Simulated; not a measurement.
S2, SMILES `S=S` (charge 0, multiplicity 3).

Cartesian coordinates (Å):
SMILES: S=S
```xyz
2

S      0.9518     0.0000     0.0000
S     -0.9518     0.0000     0.0000
```
Charge 0, spin multiplicity 3.

Q: A triplet in a (2e,2o) active space has a single configuration, with both active orbitals singly occupied, so CASSCF here equals ROHF. Give the CASSCF energy, the corrected energy and the weight of the reference for the program with frozen-core fic-MRCISD+Q@CASSCF(2e,2o)/cc-pVTZ // B3LYP-D3(BJ)/def2-TZVP.

A: 
```json
{
 "CASSCF energy": "-795.0814 Ha",
 "corrected_energy": "-795.4443 Ha",
 "weight_of_the_reference": "0.878"
}
```
